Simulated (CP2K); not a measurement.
**SF (Monosulfur monofluoride): USCS-MP2/IGLO-II (ngrids 4)**

What is the vertical doublet–quartet gap of SF (Monosulfur monofluoride) at USCS-MP2/IGLO-II (ngrids 4)? 

Program for the calculation: CP2K 2026.2.

2 further runs of the same task are left out: 2 that didn't finish.

## Step 1: The system as given

The species is SF (2 atoms), meant as a doublet with charge 0. SMILES: `F[S]`. Geometry: relaxed at PBE0-D4/def2-TZVP.

Bond lengths: F1–S2 1.594 Å.

## Step 2: The energy at USCS-MP2/IGLO-II (ngrids 4)

Contents of calc.inp:

```
&GLOBAL
  PROJECT calc
  RUN_TYPE ENERGY
  PRINT_LEVEL MEDIUM
&END GLOBAL
&FORCE_EVAL
  METHOD QS
  &DFT
    BASIS_SET_FILE_NAME EMSL_BASIS_SETS
    POTENTIAL_FILE_NAME POTENTIAL
    MULTIPLICITY 2
    UNRESTRICTED_KOHN_SHAM T
    &QS
      METHOD GAPW
      EPS_DEFAULT 1.0E-10
    &END QS
    &MGRID
      CUTOFF 250
      REL_CUTOFF 40
      NGRIDS 4
    &END MGRID
    &POISSON
      PERIODIC NONE
      POISSON_SOLVER MULTIPOLE
    &END POISSON
    &SCF
      SCF_GUESS ATOMIC
      EPS_SCF 1.0E-06
      MAX_SCF 60
      ADDED_MOS 3
      &DIAGONALIZATION
        ALGORITHM STANDARD
      &END DIAGONALIZATION
      &MIXING
        METHOD DIRECT_P_MIXING
        ALPHA 0.4
      &END MIXING
    &END SCF
    &XC
      &XC_FUNCTIONAL NONE
      &END XC_FUNCTIONAL
      &HF
        FRACTION 1
        &SCREENING
          EPS_SCHWARZ 1.0E-09
        &END SCREENING
        &MEMORY
          MAX_MEMORY 1050
        &END MEMORY
      &END HF
      &WF_CORRELATION
        &MP2
          METHOD DIRECT_CANONICAL
        &END MP2
        SCALE_S 1.2
        SCALE_T 0.333333
        MEMORY 900
      &END WF_CORRELATION
    &END XC
    &PRINT
      &MOMENTS
        PERIODIC F
        REFERENCE COM
        MAX_MOMENT 1
      &END MOMENTS
      &MO ON
        ENERGIES T
        OCCUPATION_NUMBERS T
        NDIGITS 6
        &EACH
          QS_SCF 0
        &END EACH
        ADD_LAST NUMERIC
      &END MO
      &HIRSHFELD OFF
      &END HIRSHFELD
    &END PRINT
  &END DFT
  &SUBSYS
    &CELL
      ABC 7 7 8.6
      PERIODIC NONE
    &END CELL
    &COORD
      UNIT bohr
      F      0.0000000     0.0000000     0.0304624
      S      0.0000000     0.0000000     3.0432338
    &END COORD
    &TOPOLOGY
      &CENTER_COORDINATES
      &END CENTER_COORDINATES
    &END TOPOLOGY
    &KIND F
      BASIS_SET IGLO-II
      POTENTIAL ALL
    &END KIND
    &KIND S
      BASIS_SET IGLO-II
      POTENTIAL ALL
    &END KIND
  &END SUBSYS
&END FORCE_EVAL
```

The run is started by

```
$ OMP_NUM_THREADS=1 cp2k.psmp -i calc.inp -o calc.out
```

The log of the run:

```text
CP2K| version string:                                       CP2K version 2026.2
[...]
 GLOBAL| Method name                                                        CP2K
[...]
 GLOBAL| Run type                                                         ENERGY
[...]
 DFT| Spin unrestricted (spin-polarized) Kohn-Sham calculation               UKS
 DFT| Multiplicity                                                             2
[...]
 DFT| Charge                                                                   0
[...]
 QS| Method:                                                                GAPW
[...]
 QS| Density cutoff [a.u.]:                                                125.0
[...]
 QS| Relative density cutoff [a.u.]:                                        20.0
[...]
                             - Atoms:                                          2
[...]
                             - Spherical basis functions:                     57
[...]
 Number of electrons:                                                         13
[...]
     1 P_Mix/Diag. 0.40E+00    1.6     0.21301784      -496.8975295176 -4.97E+02
[...]
    15 DIIS/Diag.  0.11E-05    0.2     0.00000055      -496.9101921416 -5.87E-11
  *** SCF run converged in    15 steps ***
[...]
  Overlap energy of the core charge distribution:               0.00000000942778
  Self energy of the core charge distribution:               -276.50688181363824
  Core Hamiltonian energy:                                   -233.09241949449594
  Hartree energy:                                              40.79244360331077
  Exchange-correlation energy:                                  0.00000000000000
  Hartree-Fock Exchange energy:                               -35.11583936619694
[...]
  Ideal and single determinant S**2 :                    0.750000       0.762942
[...]
                     Mulliken Population Analysis
 #  Atom  Element  Kind  Atomic population (alpha,beta) Net charge  Spin moment
       1     F        1         4.722510     4.688307    -0.410817     0.034203
       2     S        2         8.277490     7.311693     0.410817     0.965797
 # Total charge and spin       13.000000    12.000000     0.000000     1.000000
[...]
  Dipole moment [Debye]
    X=  0.2701173E-09 Y=  0.2701517E-09 Z=  0.1392518E+01  Total=      1.3925183
[...]
 ENERGY| Total FORCE_EVAL ( QS ) energy [hartree]           -497.417922519881699
[...]
```

Run time: 6.6 s. Hardware: 1 thread of Arm Neoverse V1, shared host; peak memory 0.3 GiB.

## Step 3: The quartet at the same level

Contents of run.inp:

```
&global
  project run
  run_type ENERGY
  print_level MEDIUM
&end global
&force_eval
  method QUICKSTEP
  &dft
    basis_set_file_name EMSL_BASIS_SETS
    potential_file_name POTENTIAL
    multiplicity 4
    uks T
    # Quickstep
    &qs
      method GAPW
      eps_default 1.0E-10
    &end qs
    &mgrid
      cutoff 250
      rel_cutoff 40
      ngrids 4
    &end mgrid
    # no periodic images
    &poisson
      periodic NONE
      poisson_solver MULTIPOLE
    &end poisson
    # SCF settings
    &scf
      scf_guess ATOMIC
      eps_scf 1.0E-06
      max_scf 60
      added_mos 3
      &diagonalization
        algorithm STANDARD
      &end diagonalization
      &mixing
        method DIRECT_P_MIXING
        alpha 0.4
      &end mixing
    &end scf
    # functional
    &xc
      &xc_functional NONE
      &end xc_functional
      # exact exchange
      &hf
        fraction 1
        &screening
          eps_schwarz 1.0E-09
        &end screening
        &memory
          max_memory 1050
        &end memory
      &end hf
      # correlation from orbitals
      &wf_correlation
        &mp2
          method DIRECT_CANONICAL
        &end mp2
        scale_s 1.2
        scale_t 0.333333
        memory 900
      &end wf_correlation
    &end xc
    &print
      &moments
        periodic F
        reference COM
        max_moment 1
      &end moments
      &mo ON
        energies T
        occupation_numbers T
        ndigits 6
        &each
          qs_scf 0
        &end each
        add_last NUMERIC
      &end mo
      &hirshfeld OFF
      &end hirshfeld
    &end print
  &end dft
  # structure
  &subsys
    # box in angstrom
    &cell
      abc 7 7 8.6
      periodic NONE
    &end cell
    &coord
      UNIT bohr
      F      0.0000000     0.0000000     0.0304624
      S      0.0000000     0.0000000     3.0432338
    &end coord
    &topology
      &center_coordinates
      &end center_coordinates
    &end topology
    &kind F
      basis_set IGLO-II
      potential ALL
    &end kind
    &kind S
      basis_set IGLO-II
      potential ALL
    &end kind
  &end subsys
&end force_eval
```

The run is started by

```
$ OMP_NUM_THREADS=1 cp2k.psmp run.inp > run.out
```

The log of the run:

```text
CP2K| version string:                                       CP2K version 2026.2
[...]
 GLOBAL| Method name                                                        CP2K
[...]
 GLOBAL| Run type                                                         ENERGY
[...]
 DFT| Spin unrestricted (spin-polarized) Kohn-Sham calculation               UKS
 DFT| Multiplicity                                                             4
[...]
 DFT| Charge                                                                   0
[...]
 QS| Method:                                                                GAPW
[...]
 QS| Density cutoff [a.u.]:                                                125.0
[...]
 QS| Relative density cutoff [a.u.]:                                        20.0
[...]
                             - Atoms:                                          2
[...]
                             - Spherical basis functions:                     57
[...]
 Number of electrons:                                                         14
[...]
     1 P_Mix/Diag. 0.40E+00    1.6     0.41189209      -497.3409414044 -4.97E+02
[...]
    18 DIIS/Diag.  0.20E-05    0.2     0.00000098      -496.8167036159 -5.02E-11
  *** SCF run converged in    18 steps ***
[...]
  Overlap energy of the core charge distribution:               0.00000000942778
  Self energy of the core charge distribution:               -276.50688181363824
  Core Hamiltonian energy:                                   -232.83332249527115
  Hartree energy:                                              40.69226376340303
  Exchange-correlation energy:                                  0.00000000000000
  Hartree-Fock Exchange energy:                               -35.17154191389494
[...]
  Ideal and single determinant S**2 :                    3.750000       3.758323
[...]
                     Mulliken Population Analysis
 #  Atom  Element  Kind  Atomic population (alpha,beta) Net charge  Spin moment
       1     F        1         4.826267     4.587978    -0.414245     0.238290
       2     S        2         9.173733     6.412022     0.414245     2.761710
 # Total charge and spin       14.000000    11.000000    -0.000000     3.000000
[...]
  Dipole moment [Debye]
    X=  0.2898261E-09 Y=  0.2899111E-09 Z=  0.1525609E+01  Total=      1.5256086
[...]
 ENERGY| Total FORCE_EVAL ( QS ) energy [hartree]           -497.313154571791983
[...]
```

Run time: 7.5 s. Hardware: 1 thread of Arm Neoverse V1, shared host; peak memory 0.3 GiB.

## Step 4: Outcome

At USCS-MP2/IGLO-II (ngrids 4):

| quantity | value |
| --- | --- |
| doublet: total energy | -497.41792 Eh |
| doublet: dipole moment (of the density that the program reports) | 1.39 D |
| doublet: HOMO energy (Hartree–Fock orbitals) (highest over α and β) | -10.39 eV |
| doublet: LUMO energy (Hartree–Fock orbitals) (lowest over α and β) | 0.39 eV |
| doublet: correlation energy | -507.7 mEh |
| doublet: ⟨S²⟩ of the reference determinant | 0.763 |
| quartet: total energy | -497.31315 Eh |
| quartet: dipole moment (of the density that the program reports) | 1.53 D |
| quartet: HOMO energy (Hartree–Fock orbitals) (highest over α and β) | -7.80 eV |
| quartet: LUMO energy (Hartree–Fock orbitals) (lowest over α and β) | 0.72 eV |
| quartet: correlation energy | -496.5 mEh |
| quartet: ⟨S²⟩ of the reference determinant | 3.758 |
| vertical energy of the quartet above the doublet | 2.851 eV |

At this shape the quartet lies 2.85 eV (66 kcal/mol) above the doublet.
